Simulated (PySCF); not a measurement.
## NMR data sheet: Borole

- Formula: C4H5B
- SMILES: B1C=CC=C1
- Point group of the computed structure: C2v
- Carbon signals: 2
- Proton signals: 3

Molfile (atoms numbered from 1):
```
C4H5B
     RDKit          3D

 10 10  0  0  0  0  0  0  0  0999 V2000
   -0.0817    1.2847    0.1124 B   0  0  0  0  0  0  0  0  0  0  0  0
   -1.2622    0.2609   -0.1465 C   0  0  0  0  0  0  0  0  0  0  0  0
   -0.6863   -0.9541   -0.1891 C   0  0  0  0  0  0  0  0  0  0  0  0
    0.8084   -0.8747    0.0133 C   0  0  0  0  0  0  0  0  0  0  0  0
    1.2248    0.3924    0.1889 C   0  0  0  0  0  0  0  0  0  0  0  0
   -0.1609    2.4844    0.2329 H   0  0  0  0  0  0  0  0  0  0  0  0
   -2.3334    0.4279   -0.2710 H   0  0  0  0  0  0  0  0  0  0  0  0
   -1.1959   -1.9108   -0.3492 H   0  0  0  0  0  0  0  0  0  0  0  0
    1.4377   -1.7716    0.0107 H   0  0  0  0  0  0  0  0  0  0  0  0
    2.2673    0.6704    0.3524 H   0  0  0  0  0  0  0  0  0  0  0  0
  1  2  1  0
  2  3  2  0
  3  4  1  0
  4  5  2  0
  5  1  1  0
  1  6  1  0
  2  7  1  0
  3  8  1  0
  4  9  1  0
  5 10  1  0
M  END
```

Gas phase, rapidly exchanging positions averaged, relativity neglected, a single conformation. PBE0-D3(BJ)/def2-SVP structure; GIAO KT3/pcSseg-2 shieldings; PySCF 2.14.

δ = σ(ref) − σ, references computed at the same level: 1H (σref 31.35), 13C (σref 181.31) vs TMS; BF3·OEt2 for 11B (σref 98.64).

```tsv
carbon	δC, type	δH (multiplicity)	HMBC from (2–3 bonds)	span of the C tensor (ppm)
C2/C5	124.8, CH	5.27 (m)	H8/H9, H6, H7/H10	214
C3/C4	159.8, CH	6.64 (m)	H8/H9, H6, H7/H10	214
```

Other nuclei:
| atoms | nucleus | environment | δ (ppm) | σ (ppm) |
| --- | --- | --- | --- | --- |
| H6 | 1H | hydrogen on a boron bonded to 2 C, in a 5-membered ring | 6.55 | 24.80 |
| B1 | 11B | boron bonded to 2 C, H, in a 5-membered ring | 71.7 | 26.9 |

1. δC 159.8, 124.8: alkene CH; as expected for a trigonal carbon in a double bond.
2. δH 6.64, 5.27: hydrogen on an alkene CH; olefinic region.
3. δH 6.55: hydrogen on a boron bonded to 2 C, in a 5-membered ring.

Hydrogens on boron are broadened and split by 11B (spin 3/2, 80 %) and 10B (spin 3). A carbon bonded to boron is broadened by the quadrupolar boron nucleus and is often missing from a measured spectrum. Shifts are as computed, not scaled to solution data. Of 1211 compounds with measured shifts, 218 miss one by over three times the rms of a fit or turn the order of signals round; such compounds aren't used in these exercises. Multiplicities follow the n + 1 count of equivalent neighbours, as no J values were calculated; m marks all less simple cases, F and P coupling included.

Cost: the KT3/pcSseg-2 NMR shielding run behind this (10 atoms in its input) took 22 s on one thread (processor not recorded).
